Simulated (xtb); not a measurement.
# C2H5NS (SMILES [H]/N=C/SC) at GFN2-xTB

We compute a geometry optimisation of C2H5NS. 

The calculation is run with xtb 6.7.1.

7 further runs of the same task are left out: 7 set aside as unsound or not needed.

**1. The molecule**

The species is C2H5NS (9 atoms), meant as a singlet with charge 0. As SMILES, `[H]/N=C/SC`. The coordinates come from a GFN2-xTB relaxation. This is one conformer, not always the lowest. The run starts from this shape.

Bond lengths: C1–S2 1.812 Å, S2–C3 1.732 Å, C3–N4 1.258 Å, C1–H5 1.084 Å, C1–H6 1.085 Å, C1–H7 1.085 Å, C3–H8 1.094 Å, N4–H9 1.015 Å. Some angles: C1–S2–C3 99.9°, S2–C3–N4 121.1°, S2–C1–H5 107.2°, S2–C1–H6 108.5°, S2–C1–H7 108.5°, S2–C3–H8 111.0°, N4–C3–H8 127.9°, C3–N4–H9 115.5°, H5–C1–H6 111.2°, H5–C1–H7 111.2°.

**2. A structure relaxation at GFN2-xTB**

File input.inp:

```
$chrg 0
$spin 0
$end
```

File mol.xyz:

```xyz
9
start
C     -0.20870     1.09067    -0.92391
S      1.20078    -0.01623    -0.65360
C      0.57084    -0.99424     0.62981
N     -0.58383    -0.79896     1.08840
H      0.06660     1.77232    -1.72116
H     -0.40833     1.62510    -0.00119
H     -1.06925     0.49077    -1.19964
H      1.29903    -1.74817     0.94263
H     -0.86714    -1.42127     1.83867
```

Launch:

```sh
$ xtb -I input.inp -o vtight --gfn 2 -P 1 -- mol.xyz > xtb.out
```

Log:

```text
* xtb version 6.7.1
[...]
          :  # basis functions                  27          :
[...]
          :  # electrons                        24          :
[...]
          :  Hamiltonian                  GFN2-xTB          :
[...]
          :  net charge                          0          :
          :  unpaired electrons                  0          :
[...]
   *** convergence criteria satisfied after 11 iterations ***
[...]
   *** GEOMETRY OPTIMIZATION CONVERGED AFTER 3 ITERATIONS ***
[...]
   *** convergence criteria satisfied after 3 iterations ***
[...]
         ::                     SUMMARY                     ::
         :::::::::::::::::::::::::::::::::::::::::::::::::::::
         :: total energy             -12.957689308648 Eh    ::
         :: gradient norm              0.000127778730 Eh/a0 ::
         :: HOMO-LUMO gap              3.774112275411 eV    ::
         ::.................................................::
         :: SCC energy               -13.111635737678 Eh    ::
         :: -> isotropic ES            0.012757980861 Eh    ::
         :: -> anisotropic ES         -0.000056928666 Eh    ::
         :: -> anisotropic XC          0.013758236867 Eh    ::
         :: -> dispersion             -0.004734743079 Eh    ::
         :: repulsion energy           0.153946429031 Eh    ::
         :: add. restraining           0.000000000000 Eh    ::
         :: total charge               0.000000000000 e     ::
         :::::::::::::::::::::::::::::::::::::::::::::::::::::
[...]
        12        2.0000           -0.3827315             -10.4147 (HOMO)
        13                         -0.2440354              -6.6405 (LUMO)
[...]
     #   Z          covCN         q      C6AA      α(0)
     1   6 C        3.745    -0.057    21.667     6.640
     2  16 S        2.017    -0.109   145.610    20.309
     3   6 C        2.809     0.126    25.230     8.229
     4   7 N        1.842    -0.330    29.424     8.039
     5   1 H        0.925     0.064     2.148     2.292
     6   1 H        0.925     0.073     2.048     2.238
     7   1 H        0.925     0.073     2.050     2.239
     8   1 H        0.924     0.014     2.824     2.628
     9   1 H        0.860     0.145     1.434     1.876
[...]
molecular dipole:
                 x           y           z       tot (Debye)
 q only:       -0.124       0.222      -0.142
   full:       -0.195      -0.051       0.158       0.650
molecular quadrupole (traceless):
[...]
          | TOTAL ENERGY              -12.957689308648 Eh   |
          | GRADIENT NORM               0.000127778730 Eh/α |
          | HOMO-LUMO GAP               3.774112275411 eV   |
           -------------------------------------------------
[...]
```

Standard error:

```text
normal termination of xtb
```

It also wrote xtbopt.xyz:

```text
9
 energy: -12.957689308648 gnorm: 0.000127778730 xtb: 6.7.1
C           -0.20837031280219        1.09040121792250       -0.92375853138387
S            1.20069638647758       -0.01595799374982       -0.65401890987997
C            0.57074309955530       -0.99443228773583        0.62962442870073
N           -0.58418531165819       -0.79959461446312        1.08789093513829
H            0.06642962414827        1.77225174567594       -1.72097338567485
H           -0.40784878946972        1.62490428393511       -0.00122241834755
H           -1.06934753550053        0.49085688215533       -1.19939230966754
H            1.29914641484326       -1.74752725677497        0.94284206778196
H           -0.86726357559378       -1.42091197696513        1.83901812333280
```

Run time: 0.11 s. Hardware: 1 thread of Intel Xeon at 2.50GHz (Skylake/Cascade Lake), shared host.

Step by step:

```
step  energy from the first frame kept (eV)
   0                                 0.0000
   1                                 0.0000
   2                                 0.0000
```

**3. Summary of results**

At GFN2-xTB:

| quantity | value |
| --- | --- |
| total energy at the end | -12.95769 Eh |
| dipole moment | 0.65 D |
| HOMO energy | -10.41 eV |
| LUMO energy | -6.64 eV |
| HOMO–LUMO gap | 3.77 eV |
| dispersion energy | -12.43 kJ/mol |
| mean polarisability (D4 model) | 54.5 bohr³ |

**Reading.** At the final geometry: Bond lengths: C1–S2 1.812 Å, S2–C3 1.733 Å, C3–N4 1.258 Å, C1–H5 1.084 Å, C1–H6 1.085 Å, C1–H7 1.085 Å, C3–H8 1.094 Å, N4–H9 1.015 Å. Some angles: C1–S2–C3 99.9°, S2–C3–N4 121.1°, S2–C1–H5 107.2°, S2–C1–H6 108.5°, S2–C1–H7 108.5°, S2–C3–H8 111.0°, N4–C3–H8 127.9°, C3–N4–H9 115.5°, H5–C1–H6 111.2°, H5–C1–H7 111.2°. The optimisation took 3 steps and changed the energy by -0.000 eV.
